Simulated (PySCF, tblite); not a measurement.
# C₇F₆O₂, a complex of two parts: infrared bands, interaction energy, NMR shifts, core binding energies and electronic excitations

What infrared bands, interaction energy, NMR shifts, core binding energies and electronic excitations should one expect for `Fc1c(F)c(F)c(F)c(F)c1F` with `O=C=O`?

Programs: tblite 0.8.0 and PySCF 2.14.0. All values are calculated, for the isolated system unless a continuum is named. Atoms count from 0, parts from 1.

## (1) The system as given

15 atoms, charge 0, multiplicity 1; geometry: rigid parts in contact. Parts: 1 = atoms 0–11, `Fc1c(F)c(F)c(F)c(F)c1F`, charge 0; 2 = atoms 12–14, `O=C=O`, charge 0.

## (2) Docking the parts with GFN2-xTB

Job settings and geometry (Å):

```
{"job": {"kind": "dock", "xc": "GFN2-xTB", "basis": "xTB"}, "charge": 0, "multiplicity": 1, "parts": [{"atoms": "0-11", "charge": 0, "multiplicity": 1}, {"atoms": "12-14", "charge": 0, "multiplicity": 1}]}
F      0.898564     2.566680    -0.134533
C      0.459667     1.313320    -0.069284
C      1.368497     0.258199    -0.034899
F      2.674758     0.504098    -0.066394
C      0.908681    -1.055028     0.032687
F      1.776120    -2.062156     0.062791
C     -0.459701    -1.313351     0.069599
F     -0.898452    -2.566598     0.138046
C     -1.368494    -0.258186     0.035077
F     -2.674687    -0.504021     0.070218
C     -0.908776     1.054953    -0.035107
F     -1.776178     2.062090    -0.068202
O     -0.820476    -1.609434     2.925340
C     -0.853052    -1.685473     4.065995
O     -0.885798    -1.761601     5.206685
```

With the program's defaults for keys left out, this is: GFN2-xTB search for minima from random contacts, gas phase.

Run with:

```console
$ OMP_NUM_THREADS=1 python cluster_run.py task.json out
```

One launch serves the whole session: the jobs run in the order shown.

The log of the run:

```text
step      E/eV     max force
  0   -1401.34172    0.500
  1   -1401.33530    1.792
  2   -1401.34279    0.098
  3   -1401.34299    0.089
  4   -1401.34355    0.059
  5   -1401.34385    0.087
  6   -1401.34438    0.134
  7   -1401.34549    0.202
  8   -1401.34769    0.279
  9   -1401.35097    0.233
 10   -1401.35444    0.227
 11   -1401.35671    0.145
 12   -1401.35765    0.242
 13   -1401.35929    0.231
 14   -1401.36114    0.208
 15   -1401.36346    0.540
 16   -1401.36490    0.266
 17   -1401.36629    0.066
 18   -1401.36757    0.201
 19   -1401.36866    0.251
 20   -1401.37088    0.214
 21   -1401.37221    0.275
 22   -1401.37359    0.151
 23   -1401.37428    0.212
 24   -1401.37493    0.079
 25   -1401.37531    0.170
 26   -1401.37639    0.148
 27   -1401.37706    0.201
 28   -1401.37770    0.055
 29   -1401.37803    0.048
 30   -1401.37835    0.103
 31   -1401.37883    0.168
 32   -1401.37928    0.140
 33   -1401.37972    0.062
 34   -1401.37992    0.050
 35   -1401.38007    0.082
 36   -1401.38028    0.092
 37   -1401.38050    0.061
 38   -1401.38074    0.042
 39   -1401.38099    0.050
 40   -1401.38123    0.071
 41   -1401.38148    0.077
 42   -1401.38177    0.052
 43   -1401.38217    0.065
 44   -1401.38269    0.140
 45   -1401.38331    0.136
 46   -1401.38393    0.113
 47   -1401.38451    0.088
 48   -1401.38517    0.141
 49   -1401.38596    0.114
 50   -1401.38685    0.188
 51   -1401.38726    0.048
 52   -1401.38758    0.040
 53   -1401.38773    0.052
 54   -1401.38778    0.035
 55   -1401.38780    0.023
 56   -1401.38784    0.029
 57   -1401.38788    0.050
 58   -1401.38794    0.057
 59   -1401.38798    0.042
 60   -1401.38801    0.017
 61   -1401.38802    0.013

distinct minima (kcal/mol above the lowest): 0.00 0.33 2.54
binding energy -3.377 kcal/mol
```

Relaxation path:

```tsv
step	energy from step 0 (eV)	largest force (eV/Å)
0	0.0000	0.5001
2	-0.0011	0.0973
4	-0.0018	0.0596
6	-0.0027	0.1343
8	-0.0060	0.2783
10	-0.0127	0.2277
12	-0.0159	0.2417
14	-0.0194	0.2085
16	-0.0232	0.2665
18	-0.0258	0.2002
20	-0.0292	0.2136
22	-0.0319	0.1510
24	-0.0332	0.0797
26	-0.0347	0.1480
28	-0.0360	0.0543
30	-0.0366	0.1031
32	-0.0376	0.1404
34	-0.0382	0.0497
36	-0.0386	0.0922
38	-0.0390	0.0421
40	-0.0395	0.0708
42	-0.0401	0.0520
44	-0.0410	0.1395
46	-0.0422	0.1128
48	-0.0435	0.1410
50	-0.0451	0.1877
52	-0.0459	0.0399
54	-0.0461	0.0350
56	-0.0461	0.0294
58	-0.0462	0.0562
60	-0.0463	0.0171
61	-0.0463	0.0130
```

Distances of close pairs at the start and the end, largest changes first:

```tsv
bond	before (Å)	after (Å)	change (Å)
O12–C13	1.144	1.147	+0.004
C13–O14	1.144	1.140	-0.003
C6–F7	1.330	1.331	+0.001
C4–C6	1.393	1.392	-0.001
C8–C10	1.393	1.392	-0.001
C6–C8	1.393	1.392	-0.001
C8–F9	1.330	1.330	+0.001
C4–F5	1.330	1.330	+0.001
```

Contacts between the parts in the structure taken on (a selection, picked against the atoms' radii; other short pairs can be missing):

```tsv
atoms	distance (Å)	kind (by distance and angle)	angle (°)
C6···O12	2.89	inside the van der Waals sum	–
```

Minima and a leading contact of each: 0.00 kcal/mol, C6···O12 2.89 Å (inside the van der Waals sum); 0.33 kcal/mol, C2···O12 2.90 Å (inside the van der Waals sum); 2.54 kcal/mol, F7···C13 2.94 Å (inside the van der Waals sum).

## (3) Harmonic vibrations: GFN2-xTB

Job settings and geometry (Å):

```
{"job": {"kind": "ir", "xc": "GFN2-xTB", "basis": "xTB"}, "charge": 0, "multiplicity": 1, "parts": [{"atoms": "0-11", "charge": 0, "multiplicity": 1}, {"atoms": "12-14", "charge": 0, "multiplicity": 1}]}
F      0.863938     2.503279     0.016844
C      0.426088     1.247501     0.036604
C      1.334934     0.192681     0.049978
F      2.641591     0.440785     0.044886
C      0.875831    -1.121614     0.068167
F      1.744319    -2.129189     0.085738
C     -0.491799    -1.380412     0.073128
F     -0.931086    -2.636257     0.104711
C     -1.400820    -0.326148     0.061271
F     -2.707521    -0.576086     0.075304
C     -0.941996     0.988002     0.043137
F     -1.809908     1.995788     0.031911
O     -0.418683    -0.821787     2.905915
C     -0.721342    -1.418985     3.837773
O     -1.022872    -2.014067     4.762652
```

Method: GFN2-xTB harmonic vibrations, gas phase.

The log of the run:

```text
mode    cm-1     km/mol
  1      -8.7      0.01
  2      10.8      0.00
  3      33.6      0.05
  4      45.4      0.07
  5      80.0      0.13
  6     117.5      0.00
  7     117.6      0.00
  8     171.9      0.00
  9     214.9     32.03
 10     236.5      0.00
 11     236.6      0.00
 12     245.1      0.00
 13     302.9      6.48
 14     303.0      6.47
 15     406.7      0.00
 16     406.8      0.00
 17     410.9      0.00
 18     412.1      0.03
 19     559.8      0.00
 20     571.5      0.01
 21     579.2      0.03
 22     579.5      0.01
 23     601.4     56.49
 24     602.3     53.96
 25     613.4      0.01
 26     726.3      0.00
 27     974.1    299.44
 28     974.2    297.48
 29    1124.3      0.00
 30    1124.8      0.00
 31    1226.3      0.00
 32    1289.5      0.00
 33    1423.9      1.12
 34    1471.9      0.58
 35    1478.0    425.06
 36    1478.7    425.54
 37    1564.8      0.01
 38    1565.0      0.01
 39    2591.3   1109.08
```

The strongest bands and the atoms that carry them:

```tsv
cm⁻¹	km/mol	atoms
601	56.5	C13 72 %, O12 14 %, O14 13 %
974	299.4	F7 14 %, F0 14 %, C4 14 %, C10 14 %
974	297.5	C6 17 %, C1 16 %, F5 11 %, F11 11 %
1478	425.1	C1 22 %, C6 21 %, C2 15 %, C8 14 %
1479	425.5	C10 20 %, C4 20 %, C2 17 %, C8 17 %
2591	1109.1	C13 73 %, O14 14 %, O12 13 %
```

Strongest bands of the parts alone (cm⁻¹, km/mol): part 1: 975 (293), 1477 (431), 1477 (431); part 2: 601 (69), 601 (69), 2594 (1047).

On forming the cluster at 298.15 K and 1 atm (harmonic, kcal/mol): zero-point energy +0.26, all enthalpy terms beyond the electronic energy +0.32, −TΔS +8.09. 1 imaginary mode is left out of these sums, so they are rough.

## (4) Interaction energy: PBE0-D3(BJ)/def2-SVP

The job, as its differences from that of step 3:

```diff
@@ -1,2 +1,2 @@
-{"job": {"kind": "ir", "xc": "GFN2-xTB", "basis": "xTB"}, "charge": 0, "multiplicity": 1, "parts": [{"atoms": "0-11", "charge": 0, "multiplicity": 1}, {"atoms": "12-14", "charge": 0, "multiplicity": 1}]}
+{"job": {"kind": "inter", "xc": "PBE0", "basis": "def2-SVP", "disp": "d3bj", "pairs": false}, "charge": 0, "multiplicity": 1, "parts": [{"atoms": "0-11", "charge": 0, "multiplicity": 1}, {"atoms": "12-14", "charge": 0, "multiplicity": 1}]}
 F      0.863938     2.503279     0.016844
```

Method: PBE0-D3(BJ)/def2-SVP interaction energy, counterpoise and uncorrected, gas phase.

The log of the run:

```text
part 1, own basis, geometry of the cluster
coarse grid: 13032 points
cycle   1  E = -825.8930200843  dE =  2.425e+00  |g| = 1.014e+00  |ddm| = 4.829e+00
cycle   2  E = -825.5644664765  dE =  3.286e-01  |g| = 1.727e+00  |ddm| = 3.553e+00
cycle   3  E = -826.0660787666  dE = -5.016e-01  |g| = 9.674e-02  |ddm| = 2.280e+00
cycle   4  E = -826.0677629187  dE = -1.684e-03  |g| = 1.551e-02  |ddm| = 8.284e-02
cycle   5  E = -826.0678105863  dE = -4.767e-05  |g| = 1.838e-03  |ddm| = 1.364e-02
cycle   6  E = -826.0678112451  dE = -6.588e-07  |g| = 4.376e-04  |ddm| = 1.834e-03
final grid: 136872 points
cycle   7  E = -826.1741414637  dE = -2.907e-05  |g| = 8.175e-03  |ddm| = 5.035e-02
cycle   8  E = -826.1741209648  dE =  2.050e-05  |g| = 1.374e-02  |ddm| = 2.200e-02
cycle   9  E = -826.1741541659  dE = -3.320e-05  |g| = 3.900e-04  |ddm| = 1.546e-02
cycle  10  E = -826.1741541982  dE = -3.228e-08  |g| = 1.043e-04  |ddm| = 6.092e-04
cycle  11  E = -826.1741541996  dE = -1.382e-09  |g| = 5.800e-05  |ddm| = 1.723e-04
cycle  12  E = -826.1741542002  dE = -6.287e-10  |g| = 8.935e-06  |ddm| = 7.361e-05
converged SCF energy = -826.1741542002

part 2, own basis, geometry of the cluster
coarse grid: 3264 points
cycle   1  E = -188.0772241808  dE =  6.722e-01  |g| = 8.297e-01  |ddm| = 2.283e+00
cycle   2  E = -187.8809347209  dE =  1.963e-01  |g| = 1.349e+00  |ddm| = 1.260e+00
cycle   3  E = -188.2032487493  dE = -3.223e-01  |g| = 2.434e-02  |ddm| = 8.074e-01
cycle   4  E = -188.2032839658  dE = -3.522e-05  |g| = 2.266e-02  |ddm| = 3.450e-02
cycle   5  E = -188.2033636162  dE = -7.965e-05  |g| = 1.036e-02  |ddm| = 1.891e-02
cycle   6  E = -188.2033843871  dE = -2.077e-05  |g| = 1.112e-03  |ddm| = 7.146e-03
cycle   7  E = -188.2033845918  dE = -2.047e-07  |g| = 1.342e-04  |ddm| = 6.161e-04
final grid: 33624 points
cycle   8  E = -188.2423297158  dE =  2.671e-06  |g| = 9.919e-03  |ddm| = 1.421e-02
cycle   9  E = -188.2423038734  dE =  2.584e-05  |g| = 1.570e-02  |ddm| = 1.429e-02
cycle  10  E = -188.2423468854  dE = -4.301e-05  |g| = 3.266e-04  |ddm| = 8.929e-03
cycle  11  E = -188.2423469084  dE = -2.294e-08  |g| = 3.551e-05  |ddm| = 3.152e-04
cycle  12  E = -188.2423469085  dE = -1.210e-10  |g| = 2.472e-05  |ddm| = 3.191e-05
converged SCF energy = -188.2423469085

part 1, own basis, relaxed alone
coarse grid: 13032 points
cycle   1  E = -825.8930825828  dE =  2.425e+00  |g| = 1.014e+00  |ddm| = 4.828e+00
cycle   2  E = -825.5659288944  dE =  3.272e-01  |g| = 1.724e+00  |ddm| = 3.537e+00
cycle   3  E = -826.0658917057  dE = -5.000e-01  |g| = 9.673e-02  |ddm| = 2.269e+00
cycle   4  E = -826.0675749947  dE = -1.683e-03  |g| = 1.544e-02  |ddm| = 8.287e-02
cycle   5  E = -826.0676222747  dE = -4.728e-05  |g| = 1.809e-03  |ddm| = 1.361e-02
cycle   6  E = -826.0676229286  dE = -6.539e-07  |g| = 3.418e-04  |ddm| = 1.763e-03
final grid: 136872 points
cycle   7  E = -826.1742432214  dE = -2.956e-05  |g| = 8.183e-03  |ddm| = 5.035e-02
cycle   8  E = -826.1742227656  dE =  2.046e-05  |g| = 1.374e-02  |ddm| = 2.194e-02
cycle   9  E = -826.1742559178  dE = -3.315e-05  |g| = 3.828e-04  |ddm| = 1.543e-02
cycle  10  E = -826.1742559492  dE = -3.147e-08  |g| = 9.661e-05  |ddm| = 5.975e-04
cycle  11  E = -826.1742559505  dE = -1.246e-09  |g| = 5.159e-05  |ddm| = 1.494e-04
cycle  12  E = -826.1742559509  dE = -4.663e-10  |g| = 8.116e-06  |ddm| = 6.312e-05
converged SCF energy = -826.1742559509

part 2, own basis, relaxed alone
coarse grid: 3264 points
cycle   1  E = -188.0773065926  dE =  6.728e-01  |g| = 8.291e-01  |ddm| = 2.284e+00
cycle   2  E = -187.8818079857  dE =  1.955e-01  |g| = 1.347e+00  |ddm| = 1.259e+00
cycle   3  E = -188.2031363353  dE = -3.213e-01  |g| = 2.145e-02  |ddm| = 8.061e-01
cycle   4  E = -188.2032302854  dE = -9.395e-05  |g| = 8.535e-03  |ddm| = 2.893e-02
cycle   5  E = -188.2032459557  dE = -1.567e-05  |g| = 1.460e-03  |ddm| = 8.604e-03
cycle   6  E = -188.2032462626  dE = -3.069e-07  |g| = 3.947e-04  |ddm| = 8.353e-04
final grid: 33624 points
cycle   7  E = -188.2423472346  dE =  3.634e-06  |g| = 1.043e-02  |ddm| = 1.481e-02
cycle   8  E = -188.2423184031  dE =  2.883e-05  |g| = 1.656e-02  |ddm| = 1.505e-02
cycle   9  E = -188.2423661818  dE = -4.778e-05  |g| = 6.443e-04  |ddm| = 9.439e-03
cycle  10  E = -188.2423662378  dE = -5.600e-08  |g| = 3.731e-04  |ddm| = 6.005e-04
cycle  11  E = -188.2423662645  dE = -2.675e-08  |g| = 3.128e-05  |ddm| = 2.379e-04
cycle  12  E = -188.2423662647  dE = -1.849e-10  |g| = 1.301e-06  |ddm| = 2.214e-05
converged SCF energy = -188.2423662647

cluster
final grid: 170496 points
cycle   1  E = -1014.4174834731  dE = -2.697e-03  |g| = 1.979e-02  |ddm| = 4.389e-01
cycle   2  E = -1014.4173247833  dE =  1.587e-04  |g| = 3.610e-02  |ddm| = 5.184e-02
cycle   3  E = -1014.4175658736  dE = -2.411e-04  |g| = 5.462e-03  |ddm| = 2.779e-02
cycle   4  E = -1014.4175706687  dE = -4.795e-06  |g| = 2.449e-03  |ddm| = 6.396e-03
cycle   5  E = -1014.4175717524  dE = -1.084e-06  |g| = 3.525e-04  |ddm| = 2.857e-03
cycle   6  E = -1014.4175717769  dE = -2.453e-08  |g| = 8.233e-05  |ddm| = 4.925e-04
cycle   7  E = -1014.4175717780  dE = -1.132e-09  |g| = 3.825e-05  |ddm| = 1.268e-04
cycle   8  E = -1014.4175717784  dE = -3.520e-10  |g| = 6.426e-06  |ddm| = 4.976e-05
converged SCF energy = -1014.4175717784

part 1 in the basis of the cluster
final grid: 170496 points
cycle   1  E = -826.1746325703  dE = -4.781e-04  |g| = 1.345e-03  |ddm| = 1.219e-01
cycle   2  E = -826.1746333326  dE = -7.623e-07  |g| = 6.567e-04  |ddm| = 4.112e-03
cycle   3  E = -826.1746333439  dE = -1.128e-08  |g| = 6.041e-04  |ddm| = 1.399e-03
cycle   4  E = -826.1746334053  dE = -6.140e-08  |g| = 5.594e-05  |ddm| = 6.694e-04
cycle   5  E = -826.1746334059  dE = -6.244e-10  |g| = 1.753e-05  |ddm| = 8.437e-05
converged SCF energy = -826.1746334059

part 2 in the basis of the cluster
final grid: 170496 points
cycle   1  E = -188.2438058132  dE = -1.458e-03  |g| = 6.637e-03  |ddm| = 3.593e-01
cycle   2  E = -188.2438086135  dE = -2.800e-06  |g| = 8.459e-03  |ddm| = 1.786e-02
cycle   3  E = -188.2438201432  dE = -1.153e-05  |g| = 3.213e-03  |ddm| = 6.924e-03
cycle   4  E = -188.2438219561  dE = -1.813e-06  |g| = 1.111e-03  |ddm| = 2.457e-03
cycle   5  E = -188.2438221603  dE = -2.042e-07  |g| = 2.792e-04  |ddm| = 7.521e-04
cycle   6  E = -188.2438221761  dE = -1.575e-08  |g| = 5.129e-06  |ddm| = 2.136e-04
cycle   7  E = -188.2438221761  dE = -5.855e-12  |g| = 1.263e-06  |ddm| = 6.756e-06
converged SCF energy = -188.2438221761

Interaction energy (kcal/mol)
  counterpoise       -0.968
  uncorrected        -2.193
  dispersion part    -1.522
  deformation         0.076
  binding            -0.892

Decomposition of the uncorrected value (kcal/mol)
  electrostatic      -2.001
  Pauli               3.078
  orbital            -1.748
  dispersion         -1.522

Charge of each part in the cluster: -0.006 0.006
```

It took 57 s on 1 thread of Intel Xeon 6975P-C, shared host; peak memory 0.7 GiB.

Contacts at this geometry (a selection, picked against the atoms' radii; other short pairs can be missing):

```tsv
atoms	distance (Å)	kind (by distance and angle)	angle (°)
C6···O12	2.89	inside the van der Waals sum	–
```

The decomposition goes in steps from the parts' own densities: electrostatics between them unchanged, then the rise on making their orbitals orthogonal (called Pauli here; it holds the exchange-correlation between the parts too, so it can be small or negative at long range), then orbital relaxation, then the dispersion term. Charges of the parts share the cluster's density out in proportion to the parts' own densities.

The SCF energies in the log hold no dispersion term; the tabulated energies do.

The parts:

```tsv
part	SMILES	deformation (kcal/mol)	HOMO alone (eV)	charge in the cluster (e)
1	Fc1c(F)c(F)c(F)c(F)c1F	0.06	-7.92	-0.006
2	O=C=O	0.01	-10.54	0.006
```

(Part 1 of 4 ends here.)
